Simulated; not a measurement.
Consider the substitution at a C–Cl bond: `N=CCCl` + H₂S → `N=CCS` + HCl.

Gas-phase electronic energies from the program, PBE0-D4/def2-TZVP geometries. CBS: MP2 limit from def2 TZ/QZ plus the TZ coupled-cluster correction, frozen cores. This one scheme is used for every species. Functionals use def2-TZVPP. Each species was taken in one conformer, which may not be the lowest.

| level | ΔE (kJ/mol) |
| --- | --- |
| BLYP-D4 | -9.9 |
| r2SCAN-D4 | -9.3 |
| BHLYP | -9.7 |
| RPA@PBE/def2-TZVPP | -11.2 |

Question: What does CCSD(T)/CBS give? (Estimate.)

Answer: The calculation gave: -11.8 kJ/mol. The listed levels differ from it by 1.9, 2.5, 2.1, 0.6 kJ/mol.

Largest T1 diagnostic among the species: 0.012.

Leaving LDA and LC-ωPBE aside and taking each functional with its dispersion term where it has one, the values, not all of them listed here, spread over 2.3 kJ/mol, from PBE-QIDH to r2SCAN-D4.

CCSD(T)/CBS has its own doubt, a few kJ/mol and more with outer-core shells, so smaller differences from it don't rank the levels.

Wall times of runs on species here (2 to 9 atoms): BLYP-D4/def2-TZVPP single point (4 runs), 0.2 to 2.4 s each; PBE0-D4/def2-TZVP vibrational analysis (4 runs), 1.5 s to 2 min each. They ran on 2 threads of Arm Neoverse V1 (where recorded). Some hosts were shared with other jobs. The program was a development build.
